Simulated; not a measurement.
# SnH⁻, singlet in def2-TZVPD: errors against full CI

Geometry: that of the SnH⁻, triplet, kept fixed. The triplet lies 0.6 eV lower here.

```yaml
atoms:
  - { symbol: Sn, position_ang: [0.0000, 0.0000, 0.0000] }
  - { symbol: H, position_ang: [0.0000, 0.0000, 1.8112] }
```

Basis def2-TZVPD with its core potentials. Only valence electrons are correlated (noble-gas cores and the filled d shells of p-block atoms frozen), which leaves 6 electrons in 56 orbitals. R marks a restricted (for open shells ROHF) determinant, U an unrestricted one. Active spaces: valence = (6e, 5o) chosen from the atoms' valence shells. No spin–orbit coupling is included; scalar relativity enters through the core potentials alone.

Full CI is exact within this basis and frozen core; it isn't the basis-set limit. The frozen core follows each run's orbitals, which can shift R against U totals by a few meV for light atoms and by up to 0.1 eV past Ca.

The determinant fills πx and πy unequally, so it is a mixture of Σ and Δ, which weighs on every level built on one determinant.

- UHF ⟨S²⟩: 1.035
- T1 diagnostic (RCCSD): 0.0150
- largest doubles amplitude (RCCSD): 0.264

```csv
level,E − E(full CI) (kJ/mol),share of correlation (%),wall time
RHF,329.7,0.00,–
RMP2,93.4,71.67,–
CISD,47.7,85.54,1.4 s
RCCSD,29.2,91.14,–
RCCSD(T),14.8,95.52,1.4 s
BCCD(T),14.8,95.51,1.7 s
RCCSDT*,2.4,99.26,–
RCCSDT(Q)*,-0.7,100.20,9.5 s
RCCSDTQ*,0.0,99.99,23 s (H100)
CASSCF (valence space),246.7,25.18,–
NEVPT2 (valence space),68.4,79.25,2.2 s
NEVPT4(SD) (valence space),9.3,97.19,3.8 s (H100)
MRCISD (valence space),17.0,94.83,–
MRCISD+Q (valence space),-0.9,100.27,7 s (H100)
```

An asterisk marks runs whose energy the program itself flagged as in doubt.

The correlation energy at full CI, counted from RHF, is -3.417 eV. That run took 32 s on 2 threads of AMD EPYC 7R13 with a shared H100 80 GB, shared host over 192,406,300 determinants.

Run but not shown, since their state, orbitals or frozen core can't be matched to the reference's or they repeat it: UHF, UMP2, UCCSD, UCCSD(T), UCCSDT, UCCSDT(Q).

Times hold each run's SCF and search for its determinant on a shared host, so for small cases they say little of a method's own cost; rows without a card ran on 1 thread of AMD EPYC 7R13.

More than 5 meV below full CI, which no variational method can be: RCCSDT(Q), MRCISD+Q (valence space).

Unrestricted levels hold only the spin's projection, and here they fall towards a lower state of higher spin.

The full-CI state has the irrep A1 of C2v, in the program's axes (one component, if the state is degenerate).

Natural occupations of full CI about the gap: 1.948 1.914 1.025 0.923 0.047 0.023 0.016 0.016 0.014 0.012; effectively unpaired electrons, Σ n²(2−n)², 2.04. No single determinant describes this state well, so single-reference rows can miss without a flag.
